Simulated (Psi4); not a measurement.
# SiN2H4 (Si(NH2)2) at M06-L/aug-cc-pVDZ

What is the vertical singlet–triplet gap of SiN2H4 (Si(NH2)2) at M06-L/aug-cc-pVDZ? 

Program for the calculation: Psi4 1.11.

1 further run of the same task is left out (set aside as unsound or not needed).

## Step 1: The system as given

SiN2H4: 7 atoms, total charge 0, spin state singlet. SMILES: `N[Si]N`. The coordinates come from a GFN2-xTB relaxation. This is one conformer, not always the lowest.

Bond lengths: Si1–N2 1.717 Å, Si1–N5 1.717 Å, N2–H3 1.004 Å, N2–H4 1.012 Å, N5–H6 1.005 Å, N5–H7 1.012 Å. Angles: N2–Si1–N5 98.7°, Si1–N2–H3 122.8°, Si1–N2–H4 125.0°, Si1–N5–H6 122.9°, Si1–N5–H7 125.1°, H3–N2–H4 112.1°, H6–N5–H7 112.0°.

## Step 2: Energy and gradient at M06-L/aug-cc-pVDZ

Input file calc.in:

```
memory 1600 mb

molecule mol {
  Si     0.009630     0.880650    -0.762080
  N      1.303790     0.016250    -0.035980
  H      2.268610     0.210470    -0.236220
  H      1.196400    -0.748430     0.617520
  N     -1.302450     0.053850    -0.024690
  H     -2.263120     0.292130    -0.197200
  H     -1.212860    -0.704930     0.638650
  symmetry c1
}

set basis aug-cc-pVDZ
set puream true
set e_convergence 1e-09
set d_convergence 1e-08
set scf_type pk
set dft_radial_points 99
set dft_spherical_points 590

e, wfn = gradient("m06-l", return_wfn=True)
oeprop(wfn, "LOWDIN_CHARGES", "QUADRUPOLE", "DIPOLE", title="M06-L")
print_variables()
```

On the command line:

```console
$ psi4 -i calc.in -o calc.out -n 1
```

calc.out:

```text
[...]
  Running in c1 symmetry.
[...]
  Nuclear repulsion =  103.309387026185647
[...]
  Multiplicity = 1
[...]
  Nalpha       = 16
  Nbeta        = 16
[...]
    Number of basis functions: 109
[...]
   @RKS iter   1:  -400.76596407673645    4.60021e-03   1.12128e-02 DIIS/ADIIS
[...]
   @RKS iter  12:  -401.42722086919218   -1.63709e-11   3.77922e-09 DIIS
[...]
    Orbital Energies [Eh]
    ---------------------
    Doubly Occupied:
       1A    -65.835269     2A    -14.166404     3A    -14.166344
       4A     -5.236907     5A     -3.549318     6A     -3.546892
       7A     -3.542125     8A     -0.834244     9A     -0.807620
      10A     -0.483627    11A     -0.467969    12A     -0.445535
      13A     -0.372224    14A     -0.275165    15A     -0.226333
      16A     -0.201996
[...]
  @RKS Final Energy:  -401.42722086919218
   => Energetics <=
    Nuclear Repulsion Energy =            103.3093870261856466
    One-Electron Energy =                -757.9772229159740391
    Two-Electron Energy =                 289.5030196132141782
    DFT Exchange-Correlation Energy =     -36.2624045926179335
    Empirical Dispersion Energy =           0.0000000000000000
    VV10 Nonlocal Energy =                  0.0000000000000000
    Total Energy =                       -401.4272208691921833
[...]
  -Total Gradient:
     Atom            X                  Y                   Z
    ------   -----------------  -----------------  -----------------
       1       -0.000223886665    -0.017923689224     0.015476633990
       2       -0.004720237879     0.008331240978    -0.006926866924
       3       -0.004099119593    -0.000605518956     0.000558676380
       4       -0.002791684959     0.001672747227    -0.001444697403
       5        0.005412564267     0.008174029725    -0.007347655911
       6        0.003753243042    -0.000701955855     0.000616165764
       7        0.002674304761     0.001487755657    -0.001308246508
[...]
 Multipole Moments:
 ------------------------------------------------------------------------------------
     Multipole            Electronic (a.u.)      Nuclear  (a.u.)        Total (a.u.)
 ------------------------------------------------------------------------------------
 L = 1.  Multiply by 2.5417464519 to convert [e a0] to [Debye]
 Dipole X            :          0.0197180           -0.0274675           -0.0077495
 Dipole Y            :          1.7368470           -2.4197960           -0.6829490
 Dipole Z            :         -1.5031874            2.0940035            0.5908161
 Magnitude           :                                                    0.9030742
 L = 2.  Multiply by 1.3450342976 to convert [e a0^2] to [Debye ang]
 Quadrupole XX       :       -146.7582207          131.9335850          -14.8246356
 Quadrupole XY       :          1.6396995           -1.7742789           -0.1345794
[...]
```

Run time: 41 s. Hardware: 1 thread of AMD EPYC 9R45 (Zen 5), shared host; peak memory 0.67 GiB.

## Step 3: The triplet: a single-point energy at UM06-L/aug-cc-pVDZ

Input file h4n2si.xyz:

```xyz
7
H4N2Si
Si     0.009630     0.880650    -0.762080
N      1.303790     0.016250    -0.035980
H      2.268610     0.210470    -0.236220
H      1.196400    -0.748430     0.617520
N     -1.302450     0.053850    -0.024690
H     -2.263120     0.292130    -0.197200
H     -1.212860    -0.704930     0.638650
```

Input file job.py:

```python
import psi4

psi4.set_memory('1600 MB')
psi4.set_num_threads(1)
psi4.set_output_file('output.dat', False)

with open('h4n2si.xyz') as f:
    atoms = ''.join(f.readlines()[2:])
molecule = psi4.geometry('0 3\n' + atoms + 'symmetry c1')

options = {'reference': 'uks', 'puream': True, 'e_convergence': 1e-09, 'd_convergence': 1e-08, 'scf_type': 'pk', 'dft_radial_points': 99, 'dft_spherical_points': 590, 'maxiter': 200}
psi4.set_options(options)

e, wfn = psi4.energy('m06-l/aug-cc-pVDZ', molecule=molecule, return_wfn=True)
psi4.oeprop(wfn, 'LOWDIN_CHARGES', 'WIBERG_LOWDIN_INDICES', 'MULLIKEN_CHARGES', title='M06-L')
print(f'm06-l/aug-cc-pVDZ energy: {e:.10f} Eh')
```

On the command line:

```console
$ python job.py
```

output.dat, cut to the lines that bear on the results:

```text
[...]
  Running in c1 symmetry.
[...]
  Nuclear repulsion =  103.309387026185647
[...]
  Multiplicity = 3
[...]
  Nalpha       = 17
  Nbeta        = 15
[...]
    Number of basis functions: 109
[...]
   @UKS iter   1:  -400.61485054608409    1.55714e-01   1.13086e-02 DIIS/ADIIS
[...]
   @UKS iter  16:  -401.30076724549042   -9.66338e-13   6.89653e-09 DIIS
[...]
   @S^2 Observed:                2.004507934E+00
[...]
  @UKS Final Energy:  -401.30076724549042
   => Energetics <=
    Nuclear Repulsion Energy =            103.3093870261856466
    One-Electron Energy =                -757.5049367041920050
    Two-Electron Energy =                 289.1746192715173720
    DFT Exchange-Correlation Energy =     -36.2798368390014332
    Empirical Dispersion Energy =           0.0000000000000000
    VV10 Nonlocal Energy =                  0.0000000000000000
    Total Energy =                       -401.3007672454904196
[...]
 Multipole Moments:
 ------------------------------------------------------------------------------------
     Multipole            Electronic (a.u.)      Nuclear  (a.u.)        Total (a.u.)
 ------------------------------------------------------------------------------------
 L = 1.  Multiply by 2.5417464519 to convert [e a0] to [Debye]
 Dipole X            :          0.0224010           -0.0274675           -0.0050665
 Dipole Y            :          1.9844297           -2.4197960           -0.4353663
 Dipole Z            :         -1.7169162            2.0940035            0.3770873
 Magnitude           :                                                    0.5759899
[...]
  Mulliken Charges: (a.u.)
   Center  Symbol    Alpha    Beta     Spin     Total
       1    SI     7.60030  5.75278  1.84752  0.64692
       2     N     3.61141  3.53251  0.07890 -0.14391
       3     H     0.54720  0.55835 -0.01114 -0.10555
       4     H     0.54130  0.53270  0.00860 -0.07400
       5     N     3.61147  3.53284  0.07863 -0.14432
       6     H     0.54704  0.55820 -0.01116 -0.10525
       7     H     0.54127  0.53262  0.00865 -0.07390
   Total alpha = 17.00000, Total beta = 15.00000, Total charge = -0.00000
  Lowdin Charges: (a.u.)
[...]
```

On the terminal:

```text
m06-l/aug-cc-pVDZ energy: -401.3007672455 Eh
```

Wall time 68 s (1 thread of AMD EPYC 9R45 (Zen 5), shared host); peak memory 0.65 GiB.

## Step 4: Results

At M06-L/aug-cc-pVDZ:

```
                                        quantity          value
                           singlet: total energy  -401.42722 Eh
                          singlet: dipole moment         2.30 D
                            singlet: HOMO energy       -5.50 eV
                            singlet: LUMO energy       -0.99 eV
                          singlet: HOMO–LUMO gap        4.51 eV
               singlet: largest force on an atom     1.218 eV/Å
                           triplet: total energy  -401.30077 Eh
                          triplet: dipole moment         1.46 D
     triplet: HOMO energy (highest over α and β)       -2.28 eV
                                   triplet: ⟨S²⟩          2.005
vertical energy of the triplet above the singlet       3.441 eV
```

What this shows: At this shape the triplet lies 3.44 eV (332 kJ/mol) above the singlet. The largest force (singlet) is 1.22 eV/Å: the shape isn't a stationary point for this species at this level.
